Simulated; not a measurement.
Relaxed structures of CH2OS2, singlet (PBE0-D4/def2-TZVP; forces vanish, vibrations not checked; lower isomers may exist, and structures with a doubtful reference or unclear bonds are left out; Å). Basis: def2-TZVPP; cores frozen in the correlated methods.

**Question.** Rank them by CCSD(T) energy, lowest first, and give each one's height above the lowest. Links in brackets join atoms within 1.22 times the sum of their covalent radii (1.1 for two metals). (Judge from chemistry; the value comes from the calculation.)
A.
CH₂OS₂ ([CH][S][O][SH])
```
6
angstrom
C -0.1808 -1.2096 -1.1298
O 0.7145 0.0921 1.2422
S 0.4394 -1.3516 0.2462
S 0.3962 1.5454 0.5562
H -0.9266 1.6155 0.8222
H -0.5373 -0.4087 -1.7632
```
B.
CH₂OS₂ ([S][CH][O][SH])
```
6
angstrom
C -0.4308 0.0553 -0.1770
O 0.1408 -0.4399 0.8993
S 1.3418 -1.6031 0.5709
S -0.0787 -0.3529 -1.6968
H 1.5328 -1.7226 1.8994
H -1.1828 0.7877 0.1162
```
C.
CH₂OS₂ ([SH][CH]1[O][S]1)
```
6
angstrom
C 0.3733 -0.0724 -0.1894
O -0.4862 -0.4890 0.8174
S 1.1612 -0.8239 1.1918
S 0.4108 -0.9741 -1.7171
H 0.4750 1.0066 -0.2816
H -0.4050 -0.1315 -2.3770
```
D.
CH₂OS₂ ([S][CH][OH][S])
```
6
angstrom
C -0.0809 0.2865 -0.1965
O 0.2873 -0.3797 0.9622
S 1.0514 -2.0103 1.1691
S 0.1290 -0.3259 -1.6380
H -0.5130 1.2493 0.0739
H 0.1153 0.0788 1.7958
```

**Answer.** By the calculation: B (0.000 eV), C (0.584 eV), A (2.042 eV), D (2.131 eV). Heights count from the lowest.

T1 diagnostic: at most 0.028. The T1 diagnostic is large here, which may signal multireference character or strong orbital relaxation, so CCSD(T) is less sure. The restricted Hartree–Fock reference is unstable towards an unrestricted one at one or more of these structures.

For scale, one of the runs: CCSD(T)/def2-TZVPP, 174 basis functions, launched by `dft run in.yaml --threads 2 --pin off --events-out ev --progress --plain --max-ram 4352MiB`. Time: 38 s of wall clock on 2 CPU threads of an Intel Xeon Platinum 8259CL; the host was shared. Peak host memory: 1.5 GiB.
